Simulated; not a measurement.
**CH6Si2: geometry optimisation**

Aim: relax CH6Si2 at this level.

The runs use an electronic-structure code; RKS B3LYP-D4/def2-SVPD.

1 further run of the same task is left out (set aside as unsound or not needed).

## 1. The system as given

SMILES `C1[SiH2][SiH2]1`, 9 atoms, charge 0, spin multiplicity 1.

Atoms are counted from 1 here; the program's logs count them from 0.

Bond lengths: C1–Si2 1.921 Å, C1–Si3 1.921 Å, C1–H4 1.104 Å, C1–H5 1.104 Å, Si2–Si3 2.274 Å, Si2–H6 1.497 Å, Si2–H7 1.497 Å, Si3–H8 1.497 Å, Si3–H9 1.497 Å. Angles: Si2–C1–Si3 72.6°, Si2–C1–H4 117.2°, Si2–C1–H5 117.2°, Si3–C1–H4 117.2°, Si3–C1–H5 117.2°, H4–C1–H5 110.9°, C1–Si2–Si3 53.7°, C1–Si2–H6 116.1°, C1–Si2–H7 116.1°, Si3–Si2–H6 121.5°, Si3–Si2–H7 121.6°, H6–Si2–H7 113.7°, C1–Si3–Si2 53.7°, C1–Si3–H8 116.1°, C1–Si3–H9 116.1°, Si2–Si3–H8 121.6°, Si2–Si3–H9 121.4°, H8–Si3–H9 113.7°.

Coordinates:

```csv
atom,x (Å),y (Å),z (Å)
C1,-0.7467,0.0382,-0.6661
Si2,0.8990,0.8755,-0.1343
Si3,-0.0821,-0.9176,0.8626
H4,-1.6753,0.6200,-0.5332
H5,-0.7509,-0.4963,-1.6318
H6,0.7809,2.2519,0.4426
H7,2.0532,0.7150,-1.0743
H8,0.3963,-2.3135,0.6100
H9,-0.8744,-0.7731,2.1245
```

## 2. Relaxation

File input.yaml:

```yaml
crystal:
  periodic: [false, false, false]
  atoms:
    - { symbol: C, position_ang: [-0.746687, 0.038225, -0.66605] }
    - { symbol: Si, position_ang: [0.899044, 0.87547, -0.13433] }
    - { symbol: Si, position_ang: [-0.082082, -0.917637, 0.862568] }
    - { symbol: H, position_ang: [-1.675266, 0.619986, -0.533165] }
    - { symbol: H, position_ang: [-0.750929, -0.496277, -1.631823] }
    - { symbol: H, position_ang: [0.780943, 2.251879, 0.442562] }
    - { symbol: H, position_ang: [2.053154, 0.714979, -1.074256] }
    - { symbol: H, position_ang: [0.396268, -2.313528, 0.60998] }
    - { symbol: H, position_ang: [-0.874445, -0.773108, 2.124503] }
basis:
  gaussian: { orbitals: def2-SVPD }
hamiltonian:
  xc: { name: B3LYP }
  dispersion: d4
output:
  forces: true
relax:
  f_tol: 0.003
  max_steps: 120
```

Command:

```bash
$ dft run input.yaml --threads 1 --pin off --max-ram 2560MiB --backend cpu --events-out ev --progress --plain --runs-dir out
```

Log:

```text
Warning: RAYON_NUM_THREADS=1 ignored (pool sized by the plan → 1); use --threads N
The last accepted step is kept in <dir> (removed where the run ends without a failure and the disk answers)
Engine: dft, aarch64-unknown-linux-gnu
Functional definition: B3LYP
  parameter a0 = 0.2
  parameter ax = 0.72
  parameter ac = 0.81
  exchange = (1 - a0 - ax)*slater_x + ax*b88_x + a0*exact_x
  correlation = (1 - ac)*vwn_rpa_c + ac*lyp_c
1027 factors; their error is unknown
mean field evaluation 1: about -16878.2804 eV, gradient 4.8e1 eV
mean field evaluation 2: about -16868.6276 eV, gradient 7.0e1 eV
mean field evaluation 4: about -16884.1770 eV, gradient 1.3e0 eV
mean field evaluation 8: about -16884.2768 eV, gradient 2.8e-2 eV
mean field -16884.27676921 eV, -620.4857266946 hartree, gradient 8.3e-6 eV, S^2 0.000000; 0 other end points of the search recorded, 0 dependent functions left out
the calculation of the forces begins
reference -16884.27704433 eV, -620.4857368052 hartree; 20, 20 occupied and 96, 96 virtual orbitals, 1027 factors
relax step   1: F+E_penalty+E_count = -16884.57105224 eV  Δ(F+E_penalty+E_count) = +0.000e0 eV  max|allowed force component| = 2.090e-1 eV/Å  Δτ_max = 0.0000 Å  (26 SCF iters, accepted)
these checks for a lower state are left out or cut short: starts, cluster_reference, orbital_swaps, neighbouring_geometries, increment
1027 factors; their error is unknown
mean field evaluation 16: about -16884.1908 eV, gradient 1.9e-3 eV
mean field -16884.28404233 eV, -620.4859939769 hartree, gradient 1.0e-5 eV, S^2 0.000000; 0 other end points of the search recorded, 0 dependent functions left out
the calculation of the forces begins
reference -16884.28431671 eV, -620.4860040603 hartree; 20, 20 occupied and 96, 96 virtual orbitals, 1027 factors
relax step   2: F+E_penalty+E_count = -16884.57865798 eV  Δ(F+E_penalty+E_count) = -7.606e-3 eV  max|allowed force component| = 5.752e-2 eV/Å  Δτ_max = 0.0124 Å  (30 SCF iters, accepted)
these checks for a lower state are left out or cut short: starts, cluster_reference, orbital_swaps, neighbouring_geometries, increment
1027 factors; their error is unknown
mean field -16884.28438564 eV, -620.4860065934 hartree, gradient 9.9e-6 eV, S^2 0.000000; 0 other end points of the search recorded, 0 dependent functions left out
the calculation of the forces begins
reference -16884.28465961 eV, -620.4860166615 hartree; 20, 20 occupied and 96, 96 virtual orbitals, 1027 factors
relax step   3: F+E_penalty+E_count = -16884.57925504 eV  Δ(F+E_penalty+E_count) = -5.971e-4 eV  max|allowed force component| = 9.881e-3 eV/Å  Δτ_max = 0.0053 Å  (30 SCF iters, accepted)
these checks for a lower state are left out or cut short: starts, cluster_reference, orbital_swaps, neighbouring_geometries, increment
1027 factors; their error is unknown
mean field evaluation 32: about -16884.2844 eV, gradient 3.6e-5 eV
mean field -16884.28438635 eV, -620.4860066192 hartree, gradient 3.6e-5 eV, S^2 0.000000; 0 other end points of the search recorded, 0 dependent functions left out
the calculation of the forces begins
reference -16884.28466033 eV, -620.4860166879 hartree; 20, 20 occupied and 96, 96 virtual orbitals, 1027 factors
relax step   4: F+E_penalty+E_count = -16884.57925935 eV  Δ(F+E_penalty+E_count) = -4.306e-6 eV  max|allowed force component| = 2.117e-3 eV/Å  Δτ_max = 0.0007 Å  (20 SCF iters, accepted)
1027 factors; their error is unknown
mean field -16884.28438635 eV, -620.4860066192 hartree, gradient 3.6e-5 eV, S^2 0.000000; 1 other end points of the search recorded, 0 dependent functions left out
the calculation of the forces begins
reference -16884.28466033 eV, -620.4860166879 hartree; 20, 20 occupied and 96, 96 virtual orbitals, 1027 factors
Total energy: -16884.57953333 eV, -620.4968530709 hartree
Atom 0 at    -0.743970     0.038105    -0.663554 Å, force     0.002117    -0.000475     0.001159 eV/Å
Atom 1 at     0.896856     0.872947    -0.133424 Å, force    -0.001095    -0.000371    -0.000025 eV/Å
Atom 2 at    -0.081335    -0.914809     0.860637 Å, force    -0.000453     0.000842    -0.000584 eV/Å
Atom 3 at    -1.666262     0.616224    -0.531327 Å, force    -0.000299     0.000192    -0.000014 eV/Å
Atom 4 at    -0.748287    -0.492924    -1.622910 Å, force    -0.000513     0.000072    -0.000303 eV/Å
Atom 5 at     0.782229     2.240421     0.433284 Å, force     0.000020     0.000281    -0.000085 eV/Å
Atom 6 at     2.041166     0.718770    -1.066719 Å, force     0.000215    -0.000178    -0.000133 eV/Å
Atom 7 at     0.388872    -2.301024     0.612506 Å, force     0.000189    -0.000191    -0.000183 eV/Å
Atom 8 at    -0.869269    -0.777720     2.111496 Å, force    -0.000181    -0.000172     0.000168 eV/Å
Dipole moment:    -0.050203     0.002490    -0.044920 e Å
```

Run time: 17 s. Hardware: 1 thread of Arm Neoverse V2, shared host; peak memory 0.22 GiB.

Along the way:

```csv
step,energy from step 1 (eV),largest force component (eV/Å)
1,0.0000,0.2090
2,-0.0076,0.0575
3,-0.0082,0.0099
4,-0.0082,0.0021
```

Close pairs (by a distance rule), those that changed most:

```csv
bond,before (Å),after (Å),change (Å)
Si2–H6,1.497,1.485,-0.012
Si2–H7,1.497,1.485,-0.012
Si3–H9,1.497,1.485,-0.012
Si3–H8,1.497,1.485,-0.012
C1–H5,1.104,1.097,-0.007
C1–H4,1.104,1.097,-0.007
Si2–Si3,2.274,2.267,-0.007
C1–Si2,1.921,1.916,-0.006
```

## 3. What came out

| quantity | value |
| --- | --- |
| energy gained | 0.0082 eV |
| root mean square move | 0.011 Å |
| dipole moment | 0.32 D |

Bond lengths: C1–Si2 1.916 Å, C1–Si3 1.916 Å, C1–H4 1.097 Å, C1–H5 1.097 Å, Si2–Si3 2.267 Å, Si2–H6 1.485 Å, Si2–H7 1.485 Å, Si3–H8 1.485 Å, Si3–H9 1.485 Å. Angles: Si2–C1–Si3 72.6°, Si2–C1–H4 117.2°, Si2–C1–H5 117.2°, Si3–C1–H4 117.2°, Si3–C1–H5 117.2°, H4–C1–H5 110.9°, C1–Si2–Si3 53.7°, C1–Si2–H6 116.2°, C1–Si2–H7 116.2°, Si3–Si2–H6 121.7°, Si3–Si2–H7 121.8°, H6–Si2–H7 113.3°, C1–Si3–Si2 53.7°, C1–Si3–H8 116.2°, C1–Si3–H9 116.2°, Si2–Si3–H8 121.8°, Si2–Si3–H9 121.7°, H8–Si3–H9 113.3°. No frequencies were computed here.
